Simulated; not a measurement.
Anti-La2O3-type Mg3Sb2: elastic constant C12 by level of theory

No measured value is used here.

```
level (code)     value (GPa)  cell (Å³/atom)
---------------  -----------  --------------
LDA            41.6           24.94
PBE            36.5           26.60
PBEsol         39.2           25.76
r²SCAN         39.9           26.18
PBE0           40.5           26.05
```

Each level is taken at its own relaxed cell. Cutoffs and k meshes differ between the levels. The program's density-functional and Hartree–Fock values are scalar-relativistic unless marked +SOC, with PAW data made under PBE.

The program is an electronic-structure code.
